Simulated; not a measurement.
# How the surface energy of the (10-10) face of hcp Hf moves with the method

No measured value is used here.

```tsv
level (code)	value (J/m²)
LDA	2.08
PBE	1.86
PBEsol	2.03
r²SCAN	2.06
HSE06	2.14
```

Density-functional levels without +SOC have no spin–orbit coupling. Computed faces are unreconstructed. PBE: the run warned of electron density left in the vacuum. HSE06: exact exchange on metals is sensitive to the k mesh and can open a false gap. HSE06: the run warned that the count of filled bands differs between k points. Values are at the level's own equilibrium cell; HSE06 at the r²SCAN cell. The HSE06 slab is thinner (8 atoms, against 10 at the other levels), so its small difference from r²SCAN may partly come from slab thickness. The program's density-functional and Hartree–Fock values are scalar-relativistic unless marked +SOC, with PAW data made under PBE.

The program is a first-principles code.
